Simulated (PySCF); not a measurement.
NMR data simulated for an unnamed compound:

¹H NMR (300 MHz, computed): δ 4.73 (br, 1H), 4.36 (br, 1H), 2.32 (sept, J = 7.7 Hz, 1H), 1.10 (d, J = 7.7 Hz, 6H).

¹³C{¹H} NMR (computed): δ 170.8 (C), 39.1 (CH), 22.3 (CH3).

PySCF 2.14.0 with density-fitted response routines calculation with shieldings: GIAO KT2/pcSseg-2, PBE0-D3(BJ)/def2-SVP geometry and spin–spin couplings from B3LYP/pcJ-1 (spin–dipole term only in couplings to heteroatoms); no relativistic terms, fast rotation and ring inversion assumed for equivalent nuclei, single conformer, no solvent model.

δ = σ(ref) − σ, references computed at the same level: ¹H (31.18 ppm) and ¹³C (182.28 ppm) against TMS.

Question: Which of these does the molecule contain: a CF3 group, a C≡C triple bond, a Si–H bond, an amide, an NH or NH2 group, a (CH3)2CH unit?

Answer: 
- A CF3 group: no.
- A C≡C triple bond: no.
- A Si–H bond: no.
- An amide: yes (δC 170.8).
- An NH or NH2 group: yes (δH 4.36 (br), 4.73 (br)).
- A (CH3)2CH unit: yes (δC 22.3, 39.1; δH 1.10 (d), 2.32 (sept)).

The data belong to SMILES CC(C)C(N)=O, C₄H₉NO; they needn't prove each group on their own.

Carbon signals by region: 1 in the far downfield region (above 160 ppm), 2 below 50 ppm. Above 160 ppm: 170.8, amide carbonyl carbon.

The OH or NH signal is concentration- and solvent-dependent in practice; the value given is the gas-phase one. Rotation about the amide-type C–N bond is slow at room temperature, so the two groups on nitrogen are listed apart. Multiplet labels drop couplings under 1 Hz and merge nearly equal ones. Unscaled 3J(H,H) at this level run about 10 % above measured values. Shifts are as computed. Against solution values, carbons near 30 ppm lie about +3 ppm off and those near 130 ppm about -1 ppm. Of 1211 compounds with measured shifts, 218 miss one by over three times the rms of a fit or turn the order of signals round; such compounds aren't used in these exercises. The C=O carbon of an acid or of an amide with N–H lies up to 10 ppm further downfield in solution, through hydrogen bonding that the calculation lacks.

Wall time of the runs with 15 atoms in the input: B3LYP/pcJ-1 indirect spin-spin coupling, 40 s; KT2/pcSseg-2 NMR shielding, 66 s. They ran on one thread of Arm Neoverse V2. The times give a sense of scale, and aren't a controlled comparison. The hosts were shared, so the times are rough.
